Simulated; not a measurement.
# One shape, several levels: CH2NO (SMILES C=N[O])

Aim: a comparison of 6 runs (U-wB97M-V/STO-3G, U-wB97X/STO-3G, UPBE0/STO-3G, UMP2/STO-3G, UCCSDT(Q)/STO-3G, UCCSD/STO-3G) of CH2NO. 

Program for the calculation: unnamed code.

58 further runs of the same task are left out: 58 set aside as unsound or not needed.

### Step 1. The molecule

The species is CH2NO (5 atoms), meant as a doublet with charge 0. SMILES: `C=N[O]`. The H5–C1 distance was set to 2.152 Å, away from the relaxed value. At this shape a bond of the SMILES string is far longer than usual.

Bond lengths: C1–N2 1.249 Å, N2–O3 1.213 Å, C1–H4 1.088 Å. Angles: C1–N2–O3 141.9°, N2–C1–H4 123.2°.

### Step 2. The energy at U-wB97M-V/STO-3G (run 1)

The input, in.yaml:

```yaml
crystal:
  periodic: [false, false, false]
  atoms:
    - {symbol: C, position_ang: [-0.082541, -0.733041, -0.324144]}
    - {symbol: N, position_ang: [0.929779, -1.175871, 0.258516]}
    - {symbol: O, position_ang: [1.597649, -2.180761, 0.381626]}
    - {symbol: H, position_ang: [-0.695481, -1.333751, -0.992974]}
    - {symbol: H, position_ang: [-0.638170, 1.319140, 0.009570]}
basis:
  gaussian:
    orbitals: STO-3G
magnetization:
  spin_polarized: true
  initial_magnetization: 1
hamiltonian:
  xc: {name: wB97M-V}
accuracy: high
```

Launch:

```
$ dft run in.yaml --threads 1 --pin off --max-ram 2610MiB --events-out events.jsonl --progress --plain --runs-dir runs
```

Standard output:

```text
Warning: RAYON_NUM_THREADS=1 ignored (pool sized by the plan → 1); use --threads N
Functional definition: wB97M-V
  name "wB97M-V"
  parameter omega = 0.3/bohr
  parameter cx = 0.15
  parameter cx01 = 1.007
  parameter cx10 = 0.259
  parameter css00 = 0.443
  parameter css04 = -1.437
  parameter css10 = -4.535
  parameter css20 = -3.390
  parameter css43 = 4.278
  parameter cos00 = 1.000
  parameter cos10 = 1.358
  parameter cos20 = 2.924
  parameter cos21 = -8.812
  parameter cos60 = -1.390
  parameter cos61 = 9.142
  parameter b = 6.0
  parameter c = 0.01
  gx(w, u) = 1 - cx + cx01*u + cx10*w
  gss(w, u) = css00 + css04*u^4 + css10*w + css20*w^2 + css43*w^4*u^3
  gos(w, u) = cos00 + cos10*w + (cos20 + cos21*u)*w^2 + (cos60 + cos61*u)*w^6
  exchange = spin_sum(e_x_unif_sr(omega)*gx(b97_w, b97_u_x)) + cx*exact_x_sr(omega) + exact_x_lr(omega)
  correlation = spin_sum(e_c_pw_mod_same_spin*gss(b97_w, b97_u_same))
      + integral(e_c_pw_mod_opposite_spin*gos(b97_w_opposite, b97_u_opposite)) + vv10(b, c)
293 factors; integrals over basis functions are off by at most 3.3e-8 eV
135 factors; integrals over basis functions are off by at most 6.6e-10 eV
mean field evaluation 1: about -4533.6186 eV, gradient 1.7e1 eV
mean field evaluation 2: about -4533.7105 eV, gradient 2.0e1 eV
mean field evaluation 4: about -4536.2279 eV, gradient 2.1e0 eV
mean field evaluation 8: about -4536.6155 eV, gradient 2.2e-1 eV
mean field evaluation 16: about -4536.5701 eV, gradient 4.2e-3 eV
mean field evaluation 32: about -4536.5701 eV, gradient 7.9e-8 eV
mean field -4536.57013827 eV, -166.7158775837 hartree, gradient 7.9e-8 eV, S^2 1.213519; 0 other end points of the search recorded, 0 dependent functions left out
reference -4536.57014022 eV, -166.7158776554 hartree; 12, 11 occupied and 5, 6 virtual orbitals, 293 factors
Total energy: -4536.57014022 eV, -166.7158776554 hartree
```

Wall time 20 s (1 thread of Arm Neoverse V2, shared host); peak memory 0.44 GiB.

### Step 3. A single-point energy at U-wB97X/STO-3G (run 2)

The input, run.yaml:

```yaml
basis:
  gaussian:
    orbitals: STO-3G
crystal:
  periodic: [false, false, false]
  atoms:
    - symbol: C
      position_ang: [-0.082541, -0.733041, -0.324144]
    - symbol: N
      position_ang: [0.929779, -1.175871, 0.258516]
    - symbol: O
      position_ang: [1.597649, -2.180761, 0.381626]
    - symbol: H
      position_ang: [-0.695481, -1.333751, -0.992974]
    - symbol: H
      position_ang: [-0.638170, 1.319140, 0.009570]
accuracy: high
hamiltonian:
  xc: {name: wB97X}
magnetization:
  spin_polarized: true
  initial_magnetization: 1
```

Launch:

```
$ dft run run.yaml --threads 1 --pin off --max-ram 2610MiB --events-out events.jsonl --progress --plain --runs-dir runs
```

Standard output, cut to the lines that bear on the results:

```text
Warning: RAYON_NUM_THREADS=1 ignored (pool sized by the plan → 1); use --threads N
Functional definition: wB97X
  name "wB97X"
[...]
      + exact_x_lr(omega)
[...]
      + integral(e_c_pw_opposite_spin*poly(b97_u_opposite, 1, cos1, cos2, cos3, cos4))
293 factors; integrals over basis functions are off by at most 3.3e-8 eV
135 factors; integrals over basis functions are off by at most 6.6e-10 eV
[...]
mean field -4536.16581824 eV, -166.7010190967 hartree, gradient 3.4e-8 eV, S^2 1.325631; 2 other end points of the search recorded, 0 dependent functions left out
reference -4536.16581738 eV, -166.7010190653 hartree; 12, 11 occupied and 5, 6 virtual orbitals, 293 factors
Total energy: -4536.16581738 eV, -166.7010190653 hartree
```

It took 17 s on 1 thread of Arm Neoverse V2, shared host; peak memory 0.35 GiB.

Runs 3 to 5 aren't shown in full; the table further down has their settings and results.

### Step 4. A single-point energy at UCCSD/STO-3G (run 6)

The input, input.yaml:

```yaml
crystal:
  periodic: [false, false, false]
  atoms:
    - {symbol: C, position_ang: [-0.082541, -0.733041, -0.324144]}
    - {symbol: N, position_ang: [0.929779, -1.175871, 0.258516]}
    - {symbol: O, position_ang: [1.597649, -2.180761, 0.381626]}
    - {symbol: H, position_ang: [-0.695481, -1.333751, -0.992974]}
    - {symbol: H, position_ang: [-0.638170, 1.319140, 0.009570]}
basis:
  gaussian:
    orbitals: STO-3G
scf:
  omitted_lower_state_checks: [cluster_reference, increment]
correlation:
  method: ccsd
  frozen_orbitals: {C: 1, H: 0, "N": 1, O: 1}
magnetization:
  spin_polarized: true
  initial_magnetization: 1
accuracy: high
```

Launch:

```
$ dft run input.yaml --threads 1 --pin off --max-ram 2610MiB --events-out events.jsonl --progress --plain --runs-dir runs
```

Standard output:

```text
Warning: RAYON_NUM_THREADS=1 ignored (pool sized by the plan → 1); use --threads N
[... 15 lines left out ...]
3 core orbitals not correlated: weight in the atoms' cores, before any rotation towards them, 1.000 or more for the frozen orbitals, at most 0.000 for the correlated occupied ones
[... 47 lines left out ...]
Total energy: -4518.45619536 eV, -166.0502024597 hartree
Checks for a lower state left out: cluster_reference, increment
```

Wall time 0.34 s (1 thread of Arm Neoverse V2, shared host).

### Step 5. Overview of the runs

```
run             level  frozen core orbitals  energy (Eh)   ⟨S²⟩  wall time
  1  U-wB97M-V/STO-3G                     –  -166.715878  1.214       20 s
  2    U-wB97X/STO-3G                     –  -166.701019  1.326       17 s
  3      UPBE0/STO-3G                     –  -166.571756  1.250      3.3 s
  4       UMP2/STO-3G                     3  -165.988317  1.966      0.2 s
  5  UCCSDT(Q)/STO-3G                     3  -166.064492  1.966        2 s
  6      UCCSD/STO-3G                     3  -166.050202  1.966     0.34 s
```

### Step 6. Summary of results

| quantity | value |
| --- | --- |
| run 6: total energy | -166.05020 Eh |
| run 6: correlation energy (3 core orbitals frozen) | -175.8 mEh |
| run 6: ⟨S²⟩ of the reference determinant | 1.966 |
| run 6: T1 diagnostic | 0.067 |

What this shows: Totals of different functionals can't be ranked against each other. In runs 1, 2, 3, 4, 5, 6 the basis is minimal, so the values are rough. Spin contamination of the reference: run 4 ⟨S²⟩ = 1.97, run 5 ⟨S²⟩ = 1.97, run 6 ⟨S²⟩ = 1.97, run 2 ⟨S²⟩ = 1.33, run 3 ⟨S²⟩ = 1.25, run 1 ⟨S²⟩ = 1.21. Where it is this large, the reference is a mixture of spin states, and values that rest on it are in doubt. All runs together took 42 s, the longest 20 s.
